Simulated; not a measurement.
Input (r2SCANh/def2-TZVPD):

Input:
```yaml
crystal:
  periodic: [false, false, false]
  atoms:
    - {symbol: S, position_ang: [-0.00000000, -0.00000000, -0.07935692]}
    - {symbol: H, position_ang: [0.00000000, 0.00000000, 1.26971067]}
basis:
  gaussian:
    orbitals: def2-TZVPD
hamiltonian:
  xc: {name: r2SCANh}
total_charge: -1
output: {forces: true}
```

End of the output:

```
integrals: 0.01 GiB planned
344 factors; their error is unknown
mean field: 0.11 GiB planned
mean field evaluation 1: about -10851.4302 eV, gradient 1.6e1 eV
mean field evaluation 2: about -10851.0564 eV, gradient 2.0e1 eV
mean field evaluation 4: about -10852.0450 eV, gradient 4.5e-1 eV
mean field evaluation 8: about -10852.0514 eV, gradient 1.8e-3 eV
mean field -10852.05144021 eV, -398.8055346431 hartree, gradient 1.5e-5 eV, S^2 0.000000; 0 other end points of the search recorded, 0 dependent functions left out
the calculation of the forces begins
reference -10852.05145092 eV, -398.8055350368 hartree; 9, 9 occupied and 46, 46 virtual orbitals, 344 factors
Total energy: -10852.05145092 eV, -398.8055350368 hartree
Atom 0 at    -0.000000    -0.000000    -0.079357 Å, force     0.000000     0.000000     0.142300 eV/Å
Atom 1 at     0.000000     0.000000     1.269711 Å, force    -0.000000    -0.000000    -0.142300 eV/Å
Dipole moment:    -0.000000    -0.000000     0.115544 e Å
```
